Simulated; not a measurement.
in.yaml

```yaml
crystal:
  periodic: [false, false, false]
  atoms:
    - {symbol: Si, position_ang: [0.000000, 0.000000, 0.000000]}
    - {symbol: H, position_ang: [0.000000, 0.000000, 1.547200]}
basis:
  gaussian: {orbitals: def2-SVP}
total_charge: 1
correlation: {method: fic_mrcisd_q, electrons: outside_noble_gas, active_space: {window: {electrons: 2, orbitals: 200}}}
```

```sh
$ dft run in.yaml --threads 1 --pin off --events-out ev --progress --plain --max-ram 2393MiB
```

One thing in this input was set wrong on purpose, beside settings that are merely unusual. What is the gravest fault, and what does the program do?

Impossible active window. How the run ends: stopped by an error.
```
219 factors; integrals over basis functions are off by at most 1.4e-3 eV
mean field evaluation 1: about -7865.3921 eV, gradient 7.2e0 eV
mean field evaluation 2: about -7865.3921 eV, gradient 7.2e0 eV
mean field evaluation 4: about -7865.6726 eV, gradient 3.0e-1 eV
mean field evaluation 8: about -7865.6734 eV, gradient 2.6e-6 eV
mean field -7865.67340074 eV, -289.0581659324 hartree, gradient 2.6e-6 eV, S^2 0.000000; 0 other end points of the search recorded, 0 dependent functions left out; unrestricted orbitals would lower it
reference -7865.67340074 eV, -289.0581659324 hartree; 7, 7 occupied and 16, 16 virtual orbitals, 219 factors
Error: 2 electrons in 200 orbitals form no window around the highest filled level of the reference
```

The calculation behind this (2 atoms in its input) lasted 0.15 s of wall time on one thread of AMD EPYC 7R43. The host was shared with other jobs. The program was a development build.
